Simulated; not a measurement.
Input for the program: U-CCSD(T)/cc-pV(D+d)Z on H2S (SMILES S), a point of a bond scan (R = 1.611 Å). Files ending in .json are basis or fitting sets from the Basis Set Exchange.

Input:
```yaml
crystal:
  periodic: [false, false, false]
  atoms:
    - {symbol: S, position_ang: [-0.00036763, 0.10310938, 0.00000000]}
    - {symbol: H, position_ang: [-1.16069648, -1.01462318, 0.00000000]}
    - {symbol: H, position_ang: [0.97319039, -0.82141573, 0.00000000]}
basis:
  gaussian:
    orbitals: cc-pV_D+d_Z.json
correlation: {method: ccsd_t, electrons: outside_noble_gas}
scf: {omitted_lower_state_checks: [cluster_reference]}
magnetization: {spin_polarized: true, initial_magnetization: 0}
```

The log:

```
WARN dft: RAYON_NUM_THREADS=2 ignored (pool sized by the plan → 2); use --threads N
Functional definition: HF
these checks for a lower state are left out or cut short: cluster_reference
integrals: 0.01 GiB planned
319 factors; integrals over basis functions are off by at most 1.2e-3 eV
mean field: 0.06 GiB planned
mean field evaluation 1: about -10847.7655 eV, gradient 8.1e0 eV
mean field evaluation 2: about -10847.7740 eV, gradient 8.1e0 eV
mean field evaluation 4: about -10848.3958 eV, gradient 8.7e-1 eV
mean field evaluation 8: about -10848.4057 eV, gradient 8.2e-4 eV
mean field -10848.40574734 eV, -398.6715579012 hartree, gradient 4.8e-6 eV, S^2 0.000000; 0 other end points of the search recorded, 0 dependent functions left out
5 core orbitals not correlated
reference -10848.40574734 eV, -398.6715579012 hartree; 4, 4 occupied and 24, 24 virtual orbitals, 319 factors
second order -4.03570093 eV of doubles, -0.00000000 eV of singles
coupled cluster: 0.06 GiB planned
cycle   1  -4.53269942 eV  change   -5.0e-1 eV  update   5.2e-2
cycle   2  -4.71470657 eV  change   -1.8e-1 eV  update   1.9e-2
cycle   3  -4.72899951 eV  change   -1.4e-2 eV  update   4.4e-3
cycle   4  -4.72914777 eV  change   -1.5e-4 eV  update   1.1e-3
cycle   5  -4.72882700 eV  change    3.2e-4 eV  update   4.1e-4
cycle   6  -4.72884069 eV  change   -1.4e-5 eV  update   1.4e-4
cycle   7  -4.72883564 eV  change    5.0e-6 eV  update   3.9e-5
cycle   8  -4.72883642 eV  change   -7.8e-7 eV  update   9.7e-6
perturbative correction -0.11328297 eV, -0.0041630722 hartree
Total energy: -10853.24786672 eV, -398.8495025064 hartree
Checks for a lower state left out: cluster_reference
```

The run converged.

Cost: around 0.9 core-seconds (rough).
